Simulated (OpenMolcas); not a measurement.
**doublet AlH2F+, step by step**

Aim: a single-point energy (ROHF/STO-3G), then a single-point energy (CASSCF(3,3)/STO-3G), then the energy (CASPT2(3,3)/STO-3G), then a single-point energy (SC-NEVPT2(3,3)/STO-3G), then a single-point energy (MRCI(3,3)/STO-3G) of doublet AlH2F+. 

Program for the calculation: OpenMolcas 26.06.

1 further run of the same task is left out (set aside as unsound or not needed).

### Step 1. The system as given

AlH2F+ has 4 atoms, charge +1, and is taken as a doublet. As SMILES of the parent species, `[H][Al]([H])[F]`. The shape comes from GFN2-xTB, which is rough for such elements, and wasn't checked as a minimum. That shape belongs to the parent species and isn't relaxed for this state.

Bond lengths: Al1–F4 1.642 Å, Al1–H2 1.528 Å, Al1–H3 1.528 Å. Angles: H2–Al1–F4 119.2°, H3–Al1–F4 119.2°, H2–Al1–H3 121.7°.

### Step 2. The energy at ROHF/STO-3G (run 1)

File coord.xyz:

```xyz
4

Al     0.019600     0.032680     0.000940
H      1.546910    -0.017870     0.014080
H     -0.738990     1.358820    -0.019420
F     -0.827520    -1.373630     0.004400
```

File step1.inp:

```
* AlFH2 Hartree-Fock

&GATEWAY
  BasLib = $CurrDir
  Coord = coord.xyz
  Basis = STO-3G
  Group = NoSym

&SEWARD

&SCF
  UHF
  Charge = 1
  Spin = 2
  Scramble = 0.25
  PrOrbitals = 1 1

&RASSCF
  FileOrb = $Project.UnaOrb
  Spin = 2
  Nactel = 1 0 0
  Inactive = 11
  Ras2 = 1
  OutOrbitals = Canonical
  OrbListing = Nothing
```

The basis set STO-3G is read from a file made from the Basis Set Exchange's data (not shown).

On the command line:

```bash
$ export MOLCAS_MEM=1860
$ pymolcas step1.inp > step1.log
```

Log:

```text
--- Start Module: gateway ---
[...]
--- Stop Module: gateway /rc=_RC_ALL_IS_WELL_ ---
[...]
      Basis functions           16
[...]
--- Start Module: scf ---
[...]
       Convergence after  39 Iterations
[...]
::    Total SCF energy                               -337.9670713043
[...]
      Total spin, S                                     0.5020388623
[...]
--- Stop Module: scf /rc=_RC_ALL_IS_WELL_ ---
[...]
--- Start Module: rasscf ---
[...]
      Number of active orbitals                  1
[...]
      Spin quantum number                      0.5
[...]
      Active orbitals                            1
[...]
      Number of CSFs                             1
[...]
      Number of root(s) required                 1
[...]
      Convergence after  9 iterations
[...]
      printout of CI-coefficients larger than  0.05 for root  1
      energy=    -337.966097
      conf/sym  1     Coeff  Weight
             1  u   1.00000 1.00000
      Natural orbitals and occupation numbers for root  1
      sym 1:   1.000000
      ************************************************************************************************************************
      *                                                    Final results                                                     *
[...]
::    RASSCF root number  1 Total energy:   -337.96609664
[...]
      Total electronic charge=   23.000000
      Total            charge=    1.000000
[...]
      Dipole Moment (debye):
      Origin of the operator (angstrom)=   -0.2996   -0.4972    0.0022
                   X= -3.4595E-01               Y= -5.7409E-01               Z=  7.9961E-03           Total=  6.7031E-01
      Center of Charge (angstrom)
[...]
--- Stop Module: rasscf /rc=_RC_ALL_IS_WELL_ ---
[...]
```

Wall time 4.8 s (1 thread of Arm Neoverse N1, shared host); peak memory 0.37 GiB.

### Step 3. A single-point energy at CASSCF(3,3)/STO-3G (run 2)

coord.xyz is that of step 2.

File step2.inp:

```
* AlFH2 CASSCF
>>> EXPORT MOLCAS_PRINT=2

&GATEWAY
  BASLIB
  $CurrDir
  COORD
  coord.xyz
  BASIS
  STO-3G
  GROUP
  NoSym

&SEWARD

&RASSCF
  FILEORB
  $CurrDir/step1.RasOrb
  SPIN
  2
  NACTEL
  3 0 0
  INACTIVE
  10
  RAS2
  3
  ORBLISTING
  Nothing
```

The basis set STO-3G is read from a file made from the Basis Set Exchange's data (not shown).

On the command line:

```bash
$ export MOLCAS_MEM=1860
$ pymolcas step2.inp > step2.log
```

Log:

```text
--- Start Module: gateway ---
[...]
--- Stop Module: gateway /rc=_RC_ALL_IS_WELL_ ---
--- Start Module: seward ---
[...]
      Basis functions           16
--- Stop Module: seward /rc=_RC_ALL_IS_WELL_ ---
[...]
--- Start Module: rasscf ---
[...]
      Number of active orbitals                  3
[...]
      Spin quantum number                      0.5
[...]
      Active orbitals                            3
[...]
      Number of CSFs                             8
[...]
      Number of root(s) required                 1
[...]
      Convergence after 33 iterations
[...]
      printout of CI-coefficients larger than  0.05 for root  1
      energy=    -337.984900
      conf/sym  111     Coeff  Weight
             1  2u0  -0.99129 0.98265
             8  0u2  -0.11891 0.01414
      Natural orbitals and occupation numbers for root  1
      sym 1:   1.967186   1.000727   0.032088
      ************************************************************************************************************************
      *                                                    Final results                                                     *
[...]
::    RASSCF root number  1 Total energy:   -337.98489954
[...]
      Total electronic charge=   23.000000
      Total            charge=    1.000000
[...]
      Dipole Moment (debye):
      Origin of the operator (angstrom)=   -0.2996   -0.4972    0.0022
                   X= -2.2342E-01               Y= -5.0569E-01               Z=  8.2221E-03           Total=  5.5291E-01
      Center of Charge (angstrom)
[...]
--- Stop Module: rasscf /rc=_RC_ALL_IS_WELL_ ---
[...]
```

It took 3.6 s on 1 thread of Arm Neoverse N1, shared host; peak memory 0.37 GiB.

### Step 4. A single-point energy at CASPT2(3,3)/STO-3G (run 3)

coord.xyz is that of step 3.

File step3.input:

```
&gateway
 baslib=$CurrDir
 coord=coord.xyz
 basis=STO-3G
 group=NoSym

&seward

&rasscf
 fileorb=$CurrDir/step2.RasOrb
 spin=2
 nactel=3 0 0
 inactive=10
 ras2=3
 orblisting=Nothing

&caspt2
 imaginary=0.1
 frozen=6
```

The basis set STO-3G is read from a file made from the Basis Set Exchange's data (not shown).

On the command line:

```bash
$ export MOLCAS_MEM=1860
$ pymolcas step3.input > step3.log
```

Log:

```text
--- Start Module: gateway ---
[...]
--- Stop Module: gateway /rc=_RC_ALL_IS_WELL_ ---
[...]
      Basis functions           16
[...]
--- Start Module: rasscf ---
[...]
      Number of active orbitals                  3
[...]
      Spin quantum number                      0.5
[...]
      Active orbitals                            3
[...]
      Number of CSFs                             8
[...]
      Number of root(s) required                 1
[...]
      Convergence after  4 iterations
[...]
      printout of CI-coefficients larger than  0.05 for root  1
      energy=    -337.984900
      conf/sym  111     Coeff  Weight
             1  2u0  -0.99129 0.98265
             8  0u2  -0.11891 0.01414
      Natural orbitals and occupation numbers for root  1
      sym 1:   1.967186   1.000727   0.032088
      ************************************************************************************************************************
      *                                                    Final results                                                     *
[...]
::    RASSCF root number  1 Total energy:   -337.98489954
[...]
      Total electronic charge=   23.000000
      Total            charge=    1.000000
[...]
      Dipole Moment (debye):
      Origin of the operator (angstrom)=   -0.2996   -0.4972    0.0022
                   X= -2.2343E-01               Y= -5.0569E-01               Z=  8.2230E-03           Total=  5.5291E-01
      Center of Charge (angstrom)
[...]
--- Stop Module: rasscf /rc=_RC_ALL_IS_WELL_ ---
--- Start Module: caspt2 ---
[...]
      E2 (Variational):          -0.0238416184
      Total energy:            -338.0087411544
[...]
      Reference weight:           0.98714
[...]
::    CASPT2 Root  1     Total energy:   -338.00874115
[...]
--- Stop Module: caspt2 /rc=_RC_ALL_IS_WELL_ ---
[...]
```

Wall time 2.8 s (1 thread of Arm Neoverse N1, shared host); peak memory 0.37 GiB.

### Step 5. The energy at SC-NEVPT2(3,3)/STO-3G (run 4)

coord.xyz is that of step 4.

File step4.input:

```
* AlFH2 NEVPT2

&GATEWAY
 BasLib=$CurrDir
 Coord=coord.xyz
 Basis=STO-3G
 Group=NoSym

&SEWARD

&RASSCF
 FileOrb=$CurrDir/step2.RasOrb
 Spin=2
 Nactel=3 0 0
 Inactive=10
 Ras2=3
 OrbListing=Nothing

&CASPT2
 SC-NEVPT2
 Frozen=6
```

The basis set STO-3G is read from a file made from the Basis Set Exchange's data (not shown).

On the command line:

```bash
$ export MOLCAS_MEM=1860
$ pymolcas step4.input > step4.log
```

Log:

```text
--- Start Module: gateway ---
[...]
--- Stop Module: gateway /rc=_RC_ALL_IS_WELL_ ---
[...]
      Basis functions           16
[...]
--- Start Module: rasscf ---
[...]
      Number of active orbitals                  3
[...]
      Spin quantum number                      0.5
[...]
      Active orbitals                            3
[...]
      Number of CSFs                             8
[...]
      Number of root(s) required                 1
[...]
      Convergence after  4 iterations
[...]
      printout of CI-coefficients larger than  0.05 for root  1
      energy=    -337.984900
      conf/sym  111     Coeff  Weight
             1  2u0  -0.99129 0.98265
             8  0u2  -0.11891 0.01414
      Natural orbitals and occupation numbers for root  1
      sym 1:   1.967186   1.000727   0.032088
      ************************************************************************************************************************
      *                                                    Final results                                                     *
[...]
::    RASSCF root number  1 Total energy:   -337.98489954
[...]
      Total electronic charge=   23.000000
      Total            charge=    1.000000
[...]
      Dipole Moment (debye):
      Origin of the operator (angstrom)=   -0.2996   -0.4972    0.0022
                   X= -2.2343E-01               Y= -5.0569E-01               Z=  8.2230E-03           Total=  5.5291E-01
      Center of Charge (angstrom)
[...]
--- Stop Module: rasscf /rc=_RC_ALL_IS_WELL_ ---
--- Start Module: caspt2 ---
[...]
      E2 (Variational):          -0.0221978325
[...]
      E2 (Variational):          -0.0220517829
      Total energy:            -338.0069513189
[...]
      Reference weight:           0.98928
[...]
::    SC-NEVPT2 Root  1     Total energy:   -338.00695132
[...]
--- Stop Module: caspt2 /rc=_RC_ALL_IS_WELL_ ---
[...]
```

Run time: 2.9 s. Hardware: 1 thread of Arm Neoverse N1, shared host; peak memory 0.37 GiB.

### Step 6. The energy at MRCI(3,3)/STO-3G (run 5)

coord.xyz is that of step 5.

File step5.inp:

```
&GATEWAY
BasLib
$CurrDir
Coord
coord.xyz
Basis
STO-3G
Group
NoSym
&SEWARD
&RASSCF
FileOrb
$CurrDir/step2.RasOrb
Spin
2
Nactel
3 0 0
Inactive
10
Ras2
3
OrbListing
Nothing
&MOTRA
LumOrb
Frozen
6
&GUGA
Electrons
11
Spin
2
Inactive
4
Active
3
CIAll
1
&MRCI
SDCI
```

The basis set STO-3G is read from a file made from the Basis Set Exchange's data (not shown).

On the command line:

```bash
$ export MOLCAS_MEM=1860
$ pymolcas step5.inp > step5.log
```

Log:

```text
--- Start Module: gateway ---
[...]
--- Stop Module: gateway /rc=_RC_ALL_IS_WELL_ ---
[...]
      Basis functions           16
[...]
      Number of active orbitals                  3
[...]
      Spin quantum number                      0.5
[...]
      Active orbitals                            3
[...]
      Number of CSFs                             8
[...]
      Number of root(s) required                 1
[...]
      Convergence after  4 iterations
[...]
      printout of CI-coefficients larger than  0.05 for root  1
      energy=    -337.984900
      conf/sym  111     Coeff  Weight
             1  2u0  -0.99129 0.98265
             8  0u2  -0.11891 0.01414
      Natural orbitals and occupation numbers for root  1
      sym 1:   1.967186   1.000727   0.032088
      ************************************************************************************************************************
      *                                                    Final results                                                     *
[...]
::    RASSCF root number  1 Total energy:   -337.98489954
[...]
      Dipole Moment (debye):
      Origin of the operator (angstrom)=   -0.2996   -0.4972    0.0022
                   X= -2.2343E-01               Y= -5.0569E-01               Z=  8.2230E-03           Total=  5.5291E-01
      Center of Charge (angstrom)
[...]
--- Start Module: guga ---
[...]
--- Stop Module: guga /rc=_RC_ALL_IS_WELL_ ---
[...]
       (But an ACPF correction will be computed)
       USE THE DEFAULT ACPF G-VALUE GFAC=  0.18181818181818182
[...]
                      CI ENERGY:  -338.02785757
[...]
                ACPF CORRECTION:    -0.00365735
[...]
      Total electronic charge=   23.000000
      Total            charge=    1.000000
[...]
     ACPF CORRECTION:     -0.00365735
[...]
  CI State   1     Total energy:   -338.02785757     QDav:     -0.00455629     QACPF:     -0.00365735
[...]
```

Wall time 3.3 s (1 thread of Arm Neoverse N1, shared host); peak memory 0.37 GiB.

### Step 7. What came out

| quantity | value |
| --- | --- |
| run 1, ROHF/STO-3G: total energy | -337.96610 Eh |
| run 2, CASSCF(3,3)/STO-3G | no result (a known fault or a wrong state: its values are left out) |
| run 3, CASPT2(3,3)/STO-3G | no result (a known fault or a wrong state: its values are left out) |
| run 4, SC-NEVPT2(3,3)/STO-3G | no result (a known fault or a wrong state: its values are left out) |
| run 5, MRCI(3,3)/STO-3G | no result (a known fault or a wrong state: its values are left out) |

**Reading.** Mulliken charges (run 1, ROHF/STO-3G) run from -0.13 on H2 to +1.07 on Al1; they depend strongly on the basis. 4 of the 5 runs ended normally but are set aside, since settings or state are in doubt.
